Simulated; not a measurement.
Band gap (eV) of layered crystals and of trigonal Te, which is built of helical chains, at two levels: PBE (plane waves, PAW), and B3LYP (VWN-RPA form) (PAW).

```tsv
solid	PBE	B3LYP (VWN-RPA form)
tetradymite Bi2Te3	0.29	0.98
litharge PbO	1.20	2.40
trigonal Te	0.16	?
1T (CdI2-type) SnS2	1.38	2.59
litharge SnO	0.06	1.12
1T (CdI2-type) ZrSe2	0.24	1.32
2H MoTe2	0.71	1.58
hexagonal BN	4.24	5.94
1T (CdI2-type) CdI2	2.35	3.58
black phosphorus	0.00	0.67
```

### Question
Estimate the withheld B3LYP (VWN-RPA form) value from the other rows.

### Answer
One way: carry over the typical difference. The differences B3LYP (VWN-RPA form) − PBE of the other rows with open gaps, in order: 0.69, 0.87, 1.06, 1.08, 1.20, 1.21, 1.23, 1.70; median 1.140. Trigonal Te: 0.16 + (1.140) = 1.30 eV; the run gives 0.92 eV. The differences spread from 0.69 to 1.70, so such an estimate is rough.

Of 9 rows with both gaps open, B3LYP (VWN-RPA form) is the larger in 9 and the smaller in 0.

The program's runs of these crystals have no spin polarisation.

A gap of zero means that the bands touch or overlap. Density-functional gaps are differences of (generalised) Kohn–Sham levels.

Levels without +SOC have no spin–orbit coupling; where heavier elements are present it shifts gaps, mostly down, and can invert bands. Cells: PBE at the measured cell for 6 of them, at the measured cell (atoms relaxed with PBEsol) for 4 of them; B3LYP (VWN-RPA form) at the measured cell for 6 of them, at the measured cell (atoms relaxed with PBEsol) for 4 of them. The program's density-functional and Hartree–Fock values are scalar-relativistic unless marked +SOC, with PAW data made under PBE.
